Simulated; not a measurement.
Breaking a bond: ClNa, triplet (an excited spin state: the ground state is a singlet).

Method: full CI/cc-pVDZ, frozen core.

Q: Relative to R = 4.71 Å, what are the energies at R = 1.94, 2.43, 2.62, 2.70 Å?

A: 254.4 kJ/mol at 1.94 Å, 44.6 kJ/mol at 2.43 Å, 23.0 kJ/mol at 2.62 Å, 17.5 kJ/mol at 2.70 Å.
